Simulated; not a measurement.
# Worked example: the enthalpy of C3H7Cl + C2H6O → C3H8O + C2H5Cl

Species: C3H7Cl (1-chloropropane) `CCCCl`, singlet; C2H6O (ethanol) `CCO`, singlet; C3H8O (1-propanol) `CCCO`, singlet; C2H5Cl (chloroethane) `CCCl`, singlet. The partners trade Cl for OH; both sit on C, so the bond types are kept.

Shapes, held fixed at every level: PBE0-D4/def2-TZVP. Flexible molecules stand in one conformer, not always the lowest. Programs: an electronic-structure code. The zero-point and thermal terms to 298 K, harmonic and unscaled (PBE0-D4/def2-TZVP), stand in the table.

At CCSD(T)/def2-SVP; 1 Eh = 2625.50 kJ/mol:

```
species  energy (Eh)  H(298 K) − E (kJ/mol)  tabulated ΔfH (kJ/mol)
 C3H7Cl  -577.594739                  266.4                  -131.9
  C2H6O  -154.496069                  224.2                  -234.6
  C3H8O  -193.663629                  302.6                  -255.1
 C2H5Cl  -538.426262                  188.1                  -111.2
```

Work out the reaction enthalpy at 298 K from the calculation and from the table of heats.


1. Electronic: (-193.663629) + (-538.426262) − [(-577.594739) + (-154.496069)] = 0.000917 Eh = +2.4 kJ/mol.
2. Zero-point and thermal: (302.6) + (188.1) − [(266.4) + (224.2)] = +0.1 kJ/mol.
3. Computed ΔH = +2.5 kJ/mol.
4. From the heats of formation (Active Thermochemical Tables, CRC Handbook of Chemistry and Physics): (-255.1) + (-111.2) − [(-131.9) + (-234.6)] = +0.2 kJ/mol.
5. Computed less tabulated: +2.3 kJ/mol. Tabulated heats carry uncertainties of their own.

Wall time of the runs with 8 to 12 atoms in the input: CCSD(T)/def2-SVP single point (4 runs), 1.2 to 5 s each; PBE0-D4/def2-TZVP vibrational analysis (4 runs), 63 s to 3.3 min each. They ran on 2 threads of Arm Neoverse V1 (where recorded). The times give a sense of scale, and aren't a controlled comparison. Some hosts were shared, so the times are rough. The program was a development build.
